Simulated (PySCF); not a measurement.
PySCF input:

```python
from pyscf import gto, scf, dft

mol = gto.M(
    atom='''
    C    -0.71022460    0.07832482    0.06152043
    C     0.71022460   -0.07832482   -0.06152043
    H    -1.28075570   -0.41847643   -0.79118062
    H    -1.08454656    1.05197896   -0.39815009
    H    -1.16860170   -0.11789931    1.02449045
    H     1.08454656   -1.05197896    0.39815009
    H     1.28075570    0.41847643    0.79118062
    H     1.16860170    0.11789931   -1.02449045
    ''',
    basis='def2-tzvpd',
    charge=1,
    spin=1,
    verbose=4,
)

mf = dft.UKS(mol, xc='m06l').density_fit(auxbasis='def2-universal-jkfit')
mf.grids.level = 4
mf.conv_tol = 1e-9
mf.max_cycle = 100
mf.max_memory = 1500
mf.kernel()
if not mf.converged:
    mf = mf.newton()
    mf.kernel(mf.make_rdm1())
for _ in range(2):
    mo, _, stable, _ = mf.stability(return_status=True)
    if stable:
        break
    mf.kernel(mf.make_rdm1(mo, mf.mo_occ))
mf.analyze()
```

### Question
Predict the final energy.

### Answer
-79.42652 Eh (M06-L/def2-TZVPD).
